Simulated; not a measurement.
fcc Ir, treated with LDA (plane waves, PAW).

Settings: plane-wave cutoff 520 eV, 18×18×18 k mesh, Fermi–Dirac smearing 0.1 eV, perturbation theory, force constants from a 6×6×6 q mesh, no spin polarisation, scalar-relativistic PAW data made under PBE.

Quasi-harmonic isothermal bulk modulus against temperature at zero pressure (zero-point motion included); the last value is withheld.

```
T (K)  isothermal bulk modulus (GPa)
-----  -----------------------------
300                            392.1
400                            387.5
500                            382.7
600                            377.8
700                            372.8
800                                ?
```

Task: Fit a straight line to the rows shown and predict the value at 800 K.

Result: Means: 500 K and 382.58 GPa. Σ(T − T̄)(y − ȳ) = -4830.0 and Σ(T − T̄)² = 100000, so the slope is -0.0483 GPa/K. At 800 K: 382.58 + (-0.0483) × 300 = 368.1 GPa. The run gives 367.7 GPa.

Anharmonicity beyond the change of volume is left out.
